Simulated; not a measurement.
Input:

```yaml
crystal:
  periodic: [false, false, false]
  atoms:
    - { symbol: B, position_ang: [0.0, 0.0, 0.0] }
    - { symbol: H, position_ang: [0.0, 0.0, 1.44] }
    - { symbol: "N", position_ang: [1.3423, 0.0, -0.775] }
    - { symbol: H, position_ang: [1.8089, -0.9179, -1.0268] }
    - { symbol: H, position_ang: [1.7937, 0.9179, -1.0532] }
    - { symbol: "N", position_ang: [-1.3423, 0.0, -0.775] }
    - { symbol: H, position_ang: [-2.0112, -0.8164, -0.6764] }
    - { symbol: H, position_ang: [-1.5914, 0.8164, -1.4036] }
    - { symbol: H, position_ang: [0.0, 0.0, 2.4] }
magnetization:
  spin_polarized: true
  initial_magnetization: 1
basis:
  gaussian: { orbitals: def2-SVP }
hamiltonian:
  xc: hf
relax:
  f_tol: 0.15
  max_steps: 25
  restrain:
    - { distance: [1, 8], at: 0.66, k: 30.0 }
    - { distance: [0, 1], at: 2.39, k: 30.0 }
```

Run as:

```bash
$ dft run input.yaml --threads 1 --pin off --max-ram 2048MiB --backend cpu --events-out ev --progress --plain --runs-dir out
```

Hardware: 1 thread of Arm Neoverse V1, with other jobs on the host.

Question: Roughly how long does this run take, and how much memory?

Answer: 13 s, with a peak of 0.13 GiB, for 11 ionic steps.
